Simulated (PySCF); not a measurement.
# CCSDTQ/STO-6G run of BH3O (SMILES BO)

Aim: the energy change on altering one bond length of BH3O at CCSDTQ/STO-6G, from 2 runs. Input form: a Python script.

The results are computed with PySCF 2.14.0.

8 further runs of the same task are left out: 8 set aside as unsound or not needed.

## (1) The structure to begin with

BH3O: 5 atoms, total charge 0, spin state singlet. As SMILES, `BO`. The shape is that of a PBE0-D4/def2-TZVP optimisation.

Bond lengths: B1–O2 1.348 Å, B1–H3 1.196 Å, B1–H4 1.202 Å, O2–H5 0.961 Å. Angles: B1–O2–H5 113.5°, O2–B1–H3 116.8°, O2–B1–H4 120.7°, H3–B1–H4 122.5°.

## (2) A single-point energy at CCSDTQ/STO-6G

File calc.py:

```python
from pyscf import gto, scf, cc

mol = gto.M(
    atom='''
B     -0.226600    -0.352800     0.074700
O      0.413500     0.801800     0.345900
H     -0.820300    -0.865500     0.977800
H     -0.190600    -0.828900    -1.028100
H      0.874000     1.171800    -0.411700
''',
    basis='sto-6g',
    verbose=3,
    spin=0,
    max_memory=1860,
)

calc0 = scf.RHF(mol)
calc0.conv_tol = 1e-10
calc0.kernel()
if not calc0.converged:
    calc0 = calc0.newton().run(calc0.mo_coeff, calc0.mo_occ)

mycc = cc.CCSDTQ(calc0, frozen=2)
mycc.kernel()
e_final = mycc.e_tot
print('E(%s) = %.9f' % ('CCSDTQ', e_final))
```

Command:

```console
$ OMP_NUM_THREADS=1 python calc.py
```

Standard output:

```text
converged SCF energy = -100.952547028452
_make_eris_incore_RCCSDTQ

WARN: A large `blksize` is being used, which may cause large memory consumption
      for storing contraction intermediates. If memory is sufficient, consider using
      `pyscf.cc.rccsdtq_highm.RCCSDTQ` instead.

RCCSDTQ converged
E(RCCSDTQ) = -101.0637157473204   E_corr = -0.1111687188688812
E_corr(same-spin) = -0.0126351080656859
E_corr(oppo-spin) = -0.0985336108031953
E(CCSDTQ) = -101.063715747
```

Wall time 10 s (1 thread of Arm Neoverse V1, shared host); peak memory 0.12 GiB.

## (3) The distorted shape, same level

File start.xyz:

```xyz
5

B     -0.269800     0.218525     1.398071
O      0.370300     1.373125     1.669271
H     -0.863500    -0.294175     2.301171
H     -0.190600    -0.828900    -1.028100
H      0.830800     1.743125     0.911671
```

File calc.py:

```python
from pyscf import gto, scf, cc

molecule = gto.M(
    atom='start.xyz',
    basis='sto-6g',
    verbose=3,
    max_memory=1860,
)

mf = scf.RHF(molecule)
mf.conv_tol = 1e-10
mf.kernel()
if not mf.converged:
    mf = mf.newton().run(mf.mo_coeff, mf.mo_occ)

mycc = cc.CCSDTQ(mf, frozen=2)
mycc.kernel()
e_final = mycc.e_tot
print('Final energy', e_final)
```

Command:

```console
$ OMP_NUM_THREADS=1 python calc.py
```

Standard output:

```text
converged SCF energy = -100.635557147244
_make_eris_incore_RCCSDTQ

WARN: A large `blksize` is being used, which may cause large memory consumption
      for storing contraction intermediates. If memory is sufficient, consider using
      `pyscf.cc.rccsdtq_highm.RCCSDTQ` instead.

RCCSDTQ converged
E(RCCSDTQ) = -100.8725604969569   E_corr = -0.2370033497132836
E_corr(same-spin) = -0.0139162465769846
E_corr(oppo-spin) = -0.223087103136299
Final energy -100.87256049695692
```

Run time: 15 s. Hardware: 1 thread of Arm Neoverse V1, shared host; peak memory 0.12 GiB.

## (4) Summary of results

Level: CCSDTQ/STO-6G, 2 core orbitals frozen.

| quantity | value |
| --- | --- |
| first shape: total energy | -101.06372 Eh |
| first shape: dipole moment (Hartree–Fock density) | 1.54 D |
| first shape: HOMO energy (Hartree–Fock orbitals) | -10.86 eV |
| first shape: LUMO energy (Hartree–Fock orbitals) | 8.16 eV |
| first shape: HOMO–LUMO gap (Hartree–Fock orbitals) | 19.02 eV |
| first shape: correlation energy (2 core orbitals frozen) | -111.2 mEh |
| first shape: T1 diagnostic | 0.021 |
| distorted shape: total energy | -100.87256 Eh |
| distorted shape: dipole moment (Hartree–Fock density) | 1.78 D |
| distorted shape: HOMO energy (Hartree–Fock orbitals) | -5.01 eV |
| distorted shape: LUMO energy (Hartree–Fock orbitals) | 3.93 eV |
| distorted shape: HOMO–LUMO gap (Hartree–Fock orbitals) | 8.94 eV |
| distorted shape: correlation energy (2 core orbitals frozen) | -237.0 mEh |
| distorted shape: T1 diagnostic | 0.038 |
| energy change with the B1–H4 bond stretched from 1.202 to 2.644 Å | 5.202 eV |

**Reading.** With the B1–H4 bond stretched from 1.202 to 2.644 Å the energy rises by 5.20 eV (120 kcal/mol). The first shape isn't relaxed at this level, so the change isn't measured from a minimum. The minimal basis adds a large error of its own. Mulliken charges (first shape) of the mean-field density run from -0.37 on O2 to +0.31 on B1. Mulliken charges (distorted shape) of the mean-field density run from -0.36 on O2 to +0.36 on B1.
